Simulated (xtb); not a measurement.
# singlet [C5H7]+ at 3 levels

Aim: a comparison of 3 runs (GFN2-xTB, GFN0-xTB, GFN1-xTB) of singlet [C5H7]+. 

Program for the calculation: xtb 6.7.1.

3 further runs of the same task are left out: 3 set aside as unsound or not needed.

## Step 1: The structure to begin with

[C5H7]+: 12 atoms, total charge +1, spin state singlet. SMILES of the parent species: `C=C/C=[C]\C`. Geometry: relaxed at GFN2-xTB. This is one conformer, not always the lowest. That shape belongs to the parent species and isn't relaxed for this state.

Bond lengths: C1–C2 1.326 Å, C2–C3 1.464 Å, C3–C4 1.305 Å, C4–C5 1.456 Å, C1–H6 1.077 Å, C1–H7 1.078 Å, C2–H8 1.082 Å, C3–H9 1.085 Å, C5–H10 1.092 Å, C5–H11 1.093 Å, C5–H12 1.093 Å. Some angles: C1–C2–C3 123.4°, C2–C3–C4 125.3°, C3–C4–C5 142.2°, C1–C2–H8 120.9°, C3–C2–H8 115.7°, C2–C1–H6 121.8°, C2–C1–H7 121.8°, C2–C3–H9 114.5°, C4–C3–H9 120.1°, C4–C5–H10 110.8°.

## Step 2: Energy and forces at GFN2-xTB (run 1)

start.xyz reads:

```xyz
12

C     -2.09319     0.44348     1.12273
C     -1.06379     0.08763     0.36610
C      0.31775     0.48074     0.64996
C      1.35814     0.15417    -0.06761
C      1.74759    -0.58544    -1.25970
H     -3.10037     0.14020     0.89056
H     -1.96667     1.05215     2.00312
H     -1.20691    -0.52335    -0.51500
H      0.43869     1.09282     1.53795
H      2.83015    -0.54931    -1.40175
H      1.28068    -0.15660    -2.15043
H      1.45794    -1.63649    -1.17592
```

The run is started by

```console
$ xtb start.xyz --grad -c 1 --gfn2 > xtb.out 2> xtb.err
```

Output:

```text
* xtb version 6.7.1
[...]
          :  # basis functions                  27          :
[...]
          :  # electrons                        26          :
[...]
          :  Hamiltonian                  GFN2-xTB          :
[...]
          :  net charge                          1          :
          :  unpaired electrons                  0          :
[...]
   *** convergence criteria satisfied after 13 iterations ***
[...]
         ::                     SUMMARY                     ::
         :::::::::::::::::::::::::::::::::::::::::::::::::::::
         :: total energy             -13.688575597441 Eh    ::
         :: gradient norm              0.089017213364 Eh/a0 ::
         :: HOMO-LUMO gap              1.212560338930 eV    ::
         ::.................................................::
         :: SCC energy               -13.961225104425 Eh    ::
         :: -> isotropic ES            0.096736507444 Eh    ::
         :: -> anisotropic ES         -0.020123933525 Eh    ::
         :: -> anisotropic XC          0.016319554613 Eh    ::
         :: -> dispersion             -0.004873839807 Eh    ::
         :: repulsion energy           0.272649506984 Eh    ::
         :: add. restraining           0.000000000000 Eh    ::
         :: total charge               1.000000000000 e     ::
         :::::::::::::::::::::::::::::::::::::::::::::::::::::
[...]
        13        2.0000           -0.5992928             -16.3076 (HOMO)
        14                         -0.5547321             -15.0950 (LUMO)
[...]
          | TOTAL ENERGY              -13.688575597441 Eh   |
          | GRADIENT NORM               0.089017213364 Eh/α |
          | HOMO-LUMO GAP               1.212560338930 eV   |
           -------------------------------------------------
[...]
```

Standard error:

```text
normal termination of xtb
```

Run time: 0.021 s. Hardware: 1 thread of Arm Neoverse V2, shared host.

## Step 3: Energy and forces at GFN0-xTB (run 2)

struc.xyz reads:

```xyz
12

C     -2.09319     0.44348     1.12273
C     -1.06379     0.08763     0.36610
C      0.31775     0.48074     0.64996
C      1.35814     0.15417    -0.06761
C      1.74759    -0.58544    -1.25970
H     -3.10037     0.14020     0.89056
H     -1.96667     1.05215     2.00312
H     -1.20691    -0.52335    -0.51500
H      0.43869     1.09282     1.53795
H      2.83015    -0.54931    -1.40175
H      1.28068    -0.15660    -2.15043
H      1.45794    -1.63649    -1.17592
```

The run is started by

```console
$ xtb struc.xyz --json --gfn0 -c 1 --grad > struc.out
```

Output:

```text
* xtb version 6.7.1
[...]
          :  # basis functions                  34          :
[...]
          :  # electrons                        26          :
[...]
 Zeroth order Hamiltonian       ...        0 min,  0.000 sec ( 16.345%)
[...]
         ::                     SUMMARY                     ::
         :::::::::::::::::::::::::::::::::::::::::::::::::::::
         :: total energy             -12.630143915171 Eh    ::
         :: gradient norm              0.077855996265 Eh/a0 ::
         :: HOMO-LUMO gap              1.610222249379 eV    ::
         ::.................................................::
         :: H0 energy                -14.252562009967 Eh    ::
         :: repulsion energy           0.281372958387 Eh    ::
         :: electrostat energy         1.343447850704 Eh    ::
         :: -> Gsolv                   0.000000000000 Eh    ::
         ::    -> Gsasa                0.000000000000 Eh    ::
         ::    -> Gshift               0.000000000000 Eh    ::
         :: dispersion energy         -0.002402714295 Eh    ::
         :: short-range corr.          0.000000000000 Eh    ::
         :: add. restraining           0.000000000000 Eh    ::
         :: total charge               1.000000000000 e     ::
         :::::::::::::::::::::::::::::::::::::::::::::::::::::
[...]
        13        2.0000           -0.4197714             -11.4226 (HOMO)
        14                         -0.3605968              -9.8123 (LUMO)
[...]
          | TOTAL ENERGY              -12.630143915171 Eh   |
          | GRADIENT NORM               0.077855996265 Eh/α |
          | HOMO-LUMO GAP               1.610222249379 eV   |
           -------------------------------------------------
[...]
```

Standard error:

```text
normal termination of xtb
```

Run time: 0.021 s. Hardware: 1 thread of Arm Neoverse V2, shared host.

## Step 4: Energy and gradient at GFN1-xTB (run 3)

in.coord reads:

```
$coord angs
    -2.0931900     0.4434800     1.1227300  C
    -1.0637900     0.0876300     0.3661000  C
     0.3177500     0.4807400     0.6499600  C
     1.3581400     0.1541700    -0.0676100  C
     1.7475900    -0.5854400    -1.2597000  C
    -3.1003700     0.1402000     0.8905600  H
    -1.9666700     1.0521500     2.0031200  H
    -1.2069100    -0.5233500    -0.5150000  H
     0.4386900     1.0928200     1.5379500  H
     2.8301500    -0.5493100    -1.4017500  H
     1.2806800    -0.1566000    -2.1504300  H
     1.4579400    -1.6364900    -1.1759200  H
$end
```

The run is started by

```console
$ xtb in.coord --gfn 1 --grad -c 1 -P 1 | tee out.txt
```

Output:

```text
* xtb version 6.7.1
[...]
          :  # basis functions                  34          :
[...]
          :  # electrons                        26          :
[...]
          :  Hamiltonian                  GFN1-xTB          :
[...]
          :  net charge                          1          :
          :  unpaired electrons                  0          :
[...]
   *** convergence criteria satisfied after 12 iterations ***
[...]
         ::                     SUMMARY                     ::
         :::::::::::::::::::::::::::::::::::::::::::::::::::::
         :: total energy             -13.725750678374 Eh    ::
         :: gradient norm              0.084391335873 Eh/a0 ::
         :: HOMO-LUMO gap              1.101396287366 eV    ::
         ::.................................................::
         :: SCC energy               -13.985781118666 Eh    ::
         :: -> electrostatic           0.112606484052 Eh    ::
         :: repulsion energy           0.263694532889 Eh    ::
         :: dispersion energy         -0.003664092597 Eh    ::
         :: halogen bond corr.         0.000000000000 Eh    ::
         :: add. restraining           0.000000000000 Eh    ::
         :: total charge               1.000000000000 e     ::
         :::::::::::::::::::::::::::::::::::::::::::::::::::::
[...]
        13        2.0000           -0.6383561             -17.3706 (HOMO)
        14                         -0.5978805             -16.2692 (LUMO)
[...]
          | TOTAL ENERGY              -13.725750678374 Eh   |
          | GRADIENT NORM               0.084391335873 Eh/α |
          | HOMO-LUMO GAP               1.101396287366 eV   |
           -------------------------------------------------
[...]
```

Standard error:

```text
normal termination of xtb
```

It took 0.021 s on 1 thread of Arm Neoverse V2, shared host.

## Step 5: The series

| run | level | energy (Eh) | HOMO energy (eV) | LUMO energy (eV) | HOMO–LUMO gap (eV) | wall time |
| --- | --- | --- | --- | --- | --- | --- |
| 1 | GFN2-xTB | -13.688576 | -16.31 | -15.10 | 1.21 | 0.021 s |
| 2 | GFN0-xTB | -12.630144 | -11.42 | -9.81 | 1.61 | 0.021 s |
| 3 | GFN1-xTB | -13.725751 | -17.37 | -16.27 | 1.10 | 0.021 s |

## Step 6: Outcome

| quantity | value |
| --- | --- |
| run 3: total energy | -13.72575 Eh |
| run 3: HOMO energy | -17.37 eV |
| run 3: LUMO energy | -16.27 eV |
| run 3: HOMO–LUMO gap | 1.10 eV |
| run 3: dispersion energy | -9.62 kJ/mol |
| run 3: largest force on an atom | 3.261 eV/Å |

**Reading.** The HOMO–LUMO gap runs from 1.10 eV (GFN1-xTB) to 1.61 eV (GFN0-xTB). Force-field and semi-empirical energies have zeros of their own, so their totals don't compare. All runs together took 0.063 s, the longest 0.021 s.
